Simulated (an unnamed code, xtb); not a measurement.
PBE-D3(BJ) against CCSD(T) for ammonia, multiplicity 1. Each level is taken at its own relaxed geometries (xtb for GFN1-xTB, GFN2-xTB; the unnamed code for the rest; where no basis is named, def2-TZVP; correlated levels with the program's default frozen cores; DFT functionals carry a dispersion term only where D3 is named; B3LYP without a tag has the VWN-RPA local term).

The structure compared is the lowest at CCSD(T) among those that both levels reach and that pass the checks made (modes over 15 cm⁻¹, clear bonding, no singlet with degenerate open orbitals and, where defined, T1 under 0.022 for singlets or 0.03 for open shells and <S²> within 0.1 of the pure value). Its geometry at PBE-D3(BJ):

```xyz
4

N      0.0033    -0.0033     0.2931
H     -0.5677    -0.7549    -0.0998
H     -0.3724     0.8697    -0.0838
H      0.9368    -0.1115    -0.1094
```
Charge 0, spin multiplicity 1.

| quantity | GFN1-xTB | GFN2-xTB | B3LYP/6-31G* | HF | PBE-D3(BJ) | PBE0-D3(BJ) | MP2 | CCSD(T) |
|---|---|---|---|---|---|---|---|---|
| mean N–H bond (Å) | 1.009 | 1.013 | 1.019 | 0.999 | 1.022 | 1.013 | 1.013 | ? |
| highest mode (cm⁻¹) | 3568 | 3477 | 3567 | 3806 | 3505 | 3632 | 3642 | ? |
| harmonic zero-point energy (kcal/mol) | 21.26 | 21.05 | 21.66 | 22.84 | 20.96 | 21.64 | 21.73 | ? |

Question: Estimate the withheld CCSD(T) values from the levels shown.

Answer: 
- mean N–H bond (Å), CCSD(T): 1.016
- highest mode (cm⁻¹), CCSD(T): 3581
- harmonic zero-point energy (kcal/mol), CCSD(T): 21.53

PBE-D3(BJ) − CCSD(T): mean N–H bond (Å) +0.007; highest mode (cm⁻¹) -76; harmonic zero-point energy (kcal/mol) -0.57.

The ab initio and DFT runs are restricted. Only some starts were tried; other isomers or loose complexes may lie lower. Modes are matched by rank, not by symmetry. 

CCSD(T) is a level with limits of its own, so these are differences from it and not errors. Differences are taken before rounding.
Bonds are judged by distance (1.2 times the sum of covalent radii, 1.32 for bridging hydrogen, 1.5 where pieces are held stiffly; atoms across a flat four-ring of two O, N, S or halogen bridges, and doubly bridged s-block atoms, are not joined).
